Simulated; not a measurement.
## Molecular dynamics of BH3O

Input:

```yaml
crystal:
  periodic: [false, false, false]
  atoms:
    - { symbol: B, position_ang: [-0.270912, 0.140329, 0.207884] }
    - { symbol: H, position_ang: [0.863998, -0.351806, 1.299777] }
    - { symbol: O, position_ang: [1.277697, -0.073855, 0.375206] }
    - { symbol: H, position_ang: [1.843336, -0.692346, -0.175444] }
    - { symbol: H, position_ang: [-0.52722, 0.025778, -0.980621] }
basis:
  gaussian: { orbitals: def2-TZVP }
hamiltonian:
  xc: pbe
  dispersion: d4
md:
  timestep: 0.5
  n_steps: 200
  ensemble: nve
  temperature: 100.0
  initial_velocities: maxwell_boltzmann
  seed: 10709
```

Launched with:

```bash
$ dft run input.yaml --threads 1 --pin off --max-ram 2048MiB --backend cpu --events-out ev --progress --plain --runs-dir out
```

It starts at the highest image of a converged band. Of that band: The profile has 2 maxima (images 1, 5) with wells between them (image 2): this band takes more than one step, which may be the mechanism or a detour left from its start path. Neighbouring images differ by up to 2.4 eV, so the band resolves the path poorly. A vibrational analysis at the climbing image gives one clearly imaginary mode, 1037i cm⁻¹: a first-order saddle point.

Output, in part (step lines, the closing report, with atoms numbered from 0):

```
md step     0: t =     0.00 fs  T =   100.0 K  F+E_penalty+E_count = -2765.75956379 eV  E_kin = 0.038778 eV  conserved = -2765.72078579 eV  (26 SCF iters)
md step     1: t =     0.50 fs  T =    95.8 K  F+E_penalty+E_count = -2765.75792201 eV  E_kin = 0.037160 eV  conserved = -2765.72076190 eV  (30 SCF iters)
md step     2: t =     1.00 fs  T =    84.3 K  F+E_penalty+E_count = -2765.75339475 eV  E_kin = 0.032705 eV  conserved = -2765.72068957 eV  (32 SCF iters)
md step     3: t =     1.50 fs  T =    68.5 K  F+E_penalty+E_count = -2765.74713756 eV  E_kin = 0.026550 eV  conserved = -2765.72058707 eV  (32 SCF iters)
md step     4: t =     2.00 fs  T =    52.3 K  F+E_penalty+E_count = -2765.74077709 eV  E_kin = 0.020296 eV  conserved = -2765.72048141 eV  (32 SCF iters)
md step     5: t =     2.50 fs  T =    40.2 K  F+E_penalty+E_count = -2765.73598099 eV  E_kin = 0.015578 eV  conserved = -2765.72040270 eV  (32 SCF iters)
md step     6: t =     3.00 fs  T =    35.1 K  F+E_penalty+E_count = -2765.73398582 eV  E_kin = 0.013611 eV  conserved = -2765.72037519 eV  (32 SCF iters)
md step     7: t =     3.50 fs  T =    38.2 K  F+E_penalty+E_count = -2765.73522242 eV  E_kin = 0.014814 eV  conserved = -2765.72040793 eV  (32 SCF iters)
[... lines left out ...]
Total energy: -2765.83201190 eV, -101.6424516891 hartree
Atom 0 at    -0.339392     0.180075     0.181325 Å, force     0.571089     0.021527    -0.124248 eV/Å
Atom 1 at     1.706648    -0.051553     1.250615 Å, force    -0.115982     0.038779     0.592138 eV/Å
Atom 2 at     1.245513    -0.138770     0.408739 Å, force     0.450928    -0.319611    -1.102976 eV/Å
Atom 3 at     1.910196    -0.422729    -0.302068 Å, force    -0.445185     0.283412     0.573288 eV/Å
Atom 4 at    -0.191511     0.059995    -1.052256 Å, force    -0.460851    -0.024108     0.061798 eV/Å
Dipole moment:     1.138407    -0.248906    -0.116548 e Å
```

The steps, from the saved trajectory:

```tsv
time (fs)	T (K)	potential energy less start (eV)	conserved less start (meV/atom)
0	100	0.000	0.00
3	35	0.026	0.08
6	85	0.006	0.00
9	40	0.023	0.08
12	123	-0.009	0.01
15	153	-0.020	0.08
18	279	-0.069	0.03
21	417	-0.123	0.00
24	449	-0.135	0.07
27	407	-0.119	0.02
30	392	-0.113	0.00
33	359	-0.100	0.08
36	310	-0.081	0.02
39	280	-0.070	0.01
42	305	-0.079	0.10
45	368	-0.104	0.00
48	342	-0.094	0.01
51	320	-0.085	0.08
54	325	-0.087	0.01
57	269	-0.066	0.01
60	146	-0.017	0.08
63	112	-0.004	0.02
66	71	0.011	0.05
69	76	0.009	0.02
72	78	0.009	0.03
75	110	-0.003	0.05
78	236	-0.053	0.01
81	323	-0.086	0.05
84	366	-0.103	0.05
87	414	-0.122	-0.02
90	370	-0.104	0.07
93	318	-0.084	0.03
96	265	-0.064	-0.01
99	237	-0.053	0.09
```

The run went to its last step. The conserved energy stayed within 0.1 meV per atom of its start (net change 0.009 meV per atom), so the integration is sound. The kinetic energy rose, since the run started high on the potential surface and went downhill. A run of 0.1 ps of so small a system gives no equilibrium averages. The orbitals stay closed-shell, which can raise the energy where a bond breaks towards radicals; this wasn't checked here.

Between its relaxed ends the band would form H2–O3 and break B1–H2. These pairs go: H2–O3 1.05 → 0.96 Å, B1–H2 1.65 → 2.32 Å. In the last frame they stand as after the step (other bonds may differ from the relaxed reactants and products). It ends as one piece, BH3O. Pairs count as bonded within 1.25 times the sum of covalent radii (0.12 Å more for H–H).

Last frame:

```xyz
5
Properties=species:S:1:pos:R:3
B -0.339 0.180 0.181
H 1.707 -0.052 1.251
O 1.246 -0.139 0.409
H 1.910 -0.423 -0.302
H -0.192 0.060 -1.052
```

Run time: 2.5 min on 1 thread of Intel(R) Xeon(R) Platinum 8488C (Sapphire Rapids), with other jobs on the host, peak memory 0.12 GiB.
